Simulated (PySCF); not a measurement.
Ligand series Mo(CO)5L. All species are isolated molecules in the gas phase. One relaxed conformer stands for each flexible species; it need not be the lowest. Multiplicities are imposed; where one is given, others were not computed. Strings in code marks are SMILES.

The HOMO–LUMO gap from two functionals at the same geometries (BP86-D3(BJ)/def2-SVP), both in PySCF: PBE-D3(BJ)/def2-TZVP and B3LYP-D3(BJ)/def2-TZVP. B3LYP has the VWN-RPA correlation part, as in Gaussian. 

| species | B3LYP-D3(BJ)/def2-TZVP (eV) |
|---|---|
| L = CO | 4.91 |
| free ligand NH3 (`N`) | 8.05 |
| free ligand H2O (`O`) | 8.90 |
| free ligand CH3CN (`N#CC`) | 9.53 |
| free ligand S(CH3)2 (`CSC`) | 6.65 |
| free ligand N(CH3)3 (`CN(C)C`) | 6.72 |

Task: What does PBE-D3(BJ)/def2-TZVP give for each?

Result: 
- L = CO: 3.57
- free ligand NH3 (`N`): 6.28
- free ligand H2O (`O`): 6.82
- free ligand CH3CN (`N#CC`): 7.60
- free ligand S(CH3)2 (`CSC`): 4.95
- free ligand N(CH3)3 (`CN(C)C`): 5.11
Over these rows, drawn at random from the members with no instability flagged (it was tested for open shells, ions and some series alone), PBE minus B3LYP-D3(BJ): mean -1.74 eV, from -2.07 eV to -1.33 eV.
